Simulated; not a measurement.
Program: an electronic-structure code.

Input file:

```yaml
crystal:
  periodic: [false, false, false]
  atoms:
    - { symbol: Al, position_ang: [-0.084625, -0.763868, 0.205881] }
    - { symbol: O, position_ang: [-0.221689, -1.565816, 1.71744] }
    - { symbol: H, position_ang: [-1.015741, -1.760343, 2.186932] }
    - { symbol: H, position_ang: [1.374321, -0.587061, -0.362365] }
    - { symbol: H, position_ang: [-1.390371, -0.305647, -0.563464] }
    - { symbol: Si, position_ang: [0.206674, 3.46497, 1.11829] }
    - { symbol: H, position_ang: [0.975171, 3.988569, 2.275262] }
    - { symbol: H, position_ang: [0.91652, 3.77319, -0.148422] }
    - { symbol: H, position_ang: [-1.15113, 4.065245, 1.097947] }
    - { symbol: H, position_ang: [0.07607, 1.986563, 1.2516] }
basis:
  gaussian: { orbitals: cc-pVDZ }
hamiltonian:
  xc: hf
neb:
  order_check: false
  images: 0
  f_tol: 0.03
  max_iterations: 8
  spring: 0.5
  final_atoms:
    - { symbol: Al, position_ang: [0.08449818, 0.49626534, 0.01036936] }
    - { symbol: O, position_ang: [-0.23576057, -0.41575556, 1.85537721] }
    - { symbol: H, position_ang: [-1.11988406, -0.63722301, 2.12089613] }
    - { symbol: H, position_ang: [1.49334218, -0.15666312, -0.35657566] }
    - { symbol: H, position_ang: [-1.2476101, -0.08520266, -0.65577658] }
    - { symbol: Si, position_ang: [0.10045993, 2.91339063, 0.66685305] }
    - { symbol: H, position_ang: [0.95533118, 3.14756112, 1.88042141] }
    - { symbol: H, position_ang: [0.63910475, 3.80970536, -0.40226533] }
    - { symbol: H, position_ang: [-1.25519696, 3.44109512, 1.02610447] }
    - { symbol: H, position_ang: [0.27091546, -0.21737123, 2.63369694] }
  initial_path:
    images:
      - { positions_ang: [[-0.084625, -0.763868, 0.205881], [-0.221689, -1.565816, 1.71744], [-1.015741, -1.760343, 2.186932], [1.374321, -0.587061, -0.362365], [-1.390371, -0.305647, -0.563464], [0.206674, 3.46497, 1.11829], [0.975171, 3.988569, 2.275262], [0.91652, 3.77319, -0.148422], [-1.15113, 4.065245, 1.097947], [0.07607, 1.986563, 1.2516]] }
      - { positions_ang: [[-0.05203774, -0.50429138, 0.13062259], [-0.14754006, -1.05062302, 1.84822019], [-0.98010315, -1.27789668, 2.27022798], [1.37242008, -0.37923603, -0.50550309], [-1.37134014, -0.19742598, -0.64489968], [0.17428262, 3.13838543, 1.02806188], [0.87602008, 3.49492093, 2.24763551], [0.92567364, 3.60988775, -0.11422472], [-1.18049975, 3.72454572, 1.02548666], [0.0683244, 1.73753525, 1.49347369]] }
      - { positions_ang: [[-0.01945048, -0.24471476, 0.05536417], [-0.07339111, -0.53543004, 1.97900038], [-0.9444653, -0.79545036, 2.35352395], [1.37051917, -0.17141106, -0.64864118], [-1.35230927, -0.08920496, -0.72633537], [0.14189124, 2.81180086, 0.93783376], [0.77686917, 3.00127286, 2.22000902], [0.93482728, 3.4465855, -0.08002743], [-1.2098695, 3.38384644, 0.95302632], [0.06057881, 1.4885075, 1.73534737]] }
      - { positions_ang: [[0.01313678, 0.01486186, -0.01989424], [0.00075783, -0.02023706, 2.10978057], [-0.90882745, -0.31300404, 2.43681993], [1.36861825, 0.03641391, -0.79177927], [-1.33327841, 0.01901607, -0.80777105], [0.10949986, 2.4852163, 0.84760564], [0.67771825, 2.50762479, 2.19238253], [0.94398092, 3.28328326, -0.04583015], [-1.23923924, 3.04314716, 0.88056598], [0.05283321, 1.23947975, 1.97722106]] }
      - { positions_ang: [[0.03692391, 0.17532969, -0.00980637], [-0.07808164, -0.15207656, 2.02497945], [-0.97917965, -0.42107703, 2.331512], [1.41019289, -0.0279451, -0.6467114], [-1.30472231, -0.01572351, -0.75710623], [0.10648655, 2.62794107, 0.78735478], [0.77025589, 2.7209369, 2.08839549], [0.84235553, 3.45875729, -0.16464187], [-1.24455848, 3.17579648, 0.92907881], [0.1255273, 0.75386276, 2.19604635]] }
      - { positions_ang: [[0.06071104, 0.33579752, 0.00028149], [-0.1569211, -0.28391606, 1.94017833], [-1.04953185, -0.52915002, 2.22620406], [1.45176754, -0.09230411, -0.50164353], [-1.2761662, -0.05046309, -0.70644141], [0.10347324, 2.77066585, 0.72710392], [0.86279353, 2.93424901, 1.98440845], [0.74073014, 3.63423133, -0.2834536], [-1.24987772, 3.3084458, 0.97759164], [0.19822138, 0.26824576, 2.41487165]] }
      - { positions_ang: [[0.08449818, 0.49626534, 0.01036936], [-0.23576057, -0.41575556, 1.85537721], [-1.11988406, -0.63722301, 2.12089613], [1.49334218, -0.15666312, -0.35657566], [-1.2476101, -0.08520266, -0.65577658], [0.10045993, 2.91339063, 0.66685305], [0.95533118, 3.14756112, 1.88042141], [0.63910475, 3.80970536, -0.40226533], [-1.25519696, 3.44109512, 1.02610447], [0.27091546, -0.21737123, 2.63369694]] }
```

Launched with:

```bash
$ dft run input.yaml --threads 1 --pin off --max-ram 2048MiB --backend cpu --events-out ev --progress --plain --runs-dir out
```

**Question.** Does this input run?

**Answer.** The input was rejected before any iteration.

```
Error: 2 input errors — fix all and re-run
  1. invalid value for `neb.images`: must be ≥ 1; got 0
  2. invalid value for `neb.initial_path`: its number of entries is 7 where neb.images is 0 — a listed band holds both endpoints and every movable image in path order, neb.images + 2 = 2 entries, and is never re-spaced: set neb.images to 5, or list 2 entries
```

Timing: the run behind this (10 atoms in its input) lasted 0.02 s of wall time on one thread of Arm Neoverse V2. The host was shared with other jobs. The program was a development build.
